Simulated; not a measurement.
What a trial cell of CaC₂ relaxes into

Theory: DFT PBE, scalar-relativistic, plane waves, PAW. Cutoff 420 eV, Γ-centred k mesh, Gaussian smearing, no spin polarisation in the final step.

The start is a random cell of CaC₂ with space group Pmc2_1 (No. 26), drawn with lower limits on the distances.

```
Ca C
1.0
     4.33585    0.00000    0.00000
     0.00000    5.61408    0.00000
     0.00000    0.00000    5.03033
Ca C
2 4
Direct
  0.00000 0.00000 0.44350
  0.00000 0.00000 0.94350
  0.30043 0.27725 0.25000
  0.69957 0.27725 0.25000
  0.30043 0.72275 0.75000
  0.69957 0.72275 0.75000
```

Cell and atoms relax at zero pressure; the relaxation can't lower the symmetry of the start. After a coarse first stage the cell is made exact in the group found at 0.06 Å.

Energies over the elements count from the elements' standard structures at the same level, with no empirical corrections.

Q: Describe the relaxed structure.

A: It ends in P-6m2 (No. 187). Conventional cell: a = 3.707 Å, c = 4.360 Å. Around Ca lie 6 C at 2.65 Å; C has 1 C at 1.25 Å.

```cif
data_structure
_symmetry_space_group_name_H-M 'P-6m2'
_symmetry_Int_Tables_number 187
_cell_length_a 3.7073
_cell_length_b 3.7073
_cell_length_c 4.3599
_cell_angle_alpha 90.000
_cell_angle_beta 90.000
_cell_angle_gamma 120.000
_cell_volume 51.89
loop_
_atom_site_label
_atom_site_type_symbol
_atom_site_symmetry_multiplicity
_atom_site_Wyckoff_symbol
_atom_site_fract_x
_atom_site_fract_y
_atom_site_fract_z
_atom_site_occupancy
Ca1 Ca 1 a 0.00000 0.00000 0.00000 1
C1 C 2 i 0.66667 0.33333 0.64344 1
```

Q: What are its volume, energy, density and gap?

A: The volume per atom is 17.30 Å³ and the density is 2.05 g/cm³. The energy over the elements is 0.248 eV/atom and the gap on the 12×12×6 mesh is 2.09 eV.

The final run used a 12×12×6 mesh on its 3-atom cell and 0.02 eV smearing. A structure relaxed within its symmetry needn't be a true minimum.

Cost: 3 runs of about 2.3 core-minutes in all, on Arm Neoverse V2 (shared hosts).